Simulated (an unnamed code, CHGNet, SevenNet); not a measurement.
## Equilibrium lattice constant a of chalcopyrite AgInS₂ at several levels of theory

No measured value is used here.

```
level (code)           value (Å)
---------------------  ---------
CHGNet 0.3.0               5.899
SevenNet-0                 5.942
SevenNet-l3i5              5.933
LDA (unnamed code)               5.727
PBE (unnamed code)               5.925
PBEsol (unnamed code)                …
PBE-D3(BJ) (unnamed code)            …
r²SCAN (unnamed code)            5.896
r²SCAN+rVV10 (unnamed code)          …
```

Problem. Fill in the missing entries.

Solution. 
- PBEsol (unnamed code), value (Å): 5.802
- PBE-D3(BJ) (unnamed code), value (Å): 5.855
- r²SCAN+rVV10 (unnamed code), value (Å): 5.867

CHGNet 0.3.0, SevenNet-0, SevenNet-l3i5, PBE, PBE-D3(BJ): the relaxation could not lower the start's symmetry, so the cell can be a saddle point above a distorted one. Cutoffs differ between the levels. The unnamed code's density-functional and Hartree–Fock values are scalar-relativistic unless marked +SOC, with PAW data made under PBE.

Machine-learned potentials (CHGNet 0.3.0, SevenNet-0, SevenNet-l3i5) are trained on DFT data: a solid inside that data is no test of them.
